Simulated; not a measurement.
SnCl2 (Pnma, No. 62) was calculated with G0W0@PBEsol (plane waves, hard PAW, contour deformation).

The cell has the measured lattice parameters. Conventional cell: a = 7.7930 Å, b = 4.4300 Å, c = 9.2070 Å, α = 90.00°, β = 90.00°, γ = 90.00°.

The quasiparticle gap at Γ at a fixed k mesh 2×2×1:

```json
[
 {"response cutoff": "75 eV, 861 empty bands", "value (eV)": "4.618"},
 {"response cutoff": "100 eV, 1326 empty bands", "value (eV)": "4.672"},
 {"response cutoff": "125 eV, 1853 empty bands", "value (eV)": "4.711"},
 {"response cutoff": "150 eV, 2436 empty bands", "value (eV)": "4.744"}
]
```

Problem. Taking the value to converge with the response cutoff E as E^(−3/2), extrapolate from the last two rows.

Solution. With y = y∞ + c/w and weights w = 1398 and 1837 for the last two rows, y∞ = (w2 y2 − w1 y1)/(w2 − w1) = (1837 × 4.744 − 1398 × 4.711)/439 = 4.849 eV, which lies 0.105 beyond the last row. Successive pairs of rows give 4.772, 4.809, 4.849. These climb steadily instead of settling, so the rows don't yet follow the assumed law, and 4.849 eV is an estimate under that law, not a converged limit.

The other settings are not extrapolated, so this is an estimate for one setting alone.

The smallest gap on this mesh, at the 150 eV response cutoff and not extrapolated, is 4.41 eV, away from Γ.

Spin–orbit coupling is not included.

Note: filled d or f shells below the valence bands can shift G0W0 gaps through exchange with them, which wasn't tested here.

The program is a code for electronic structure.
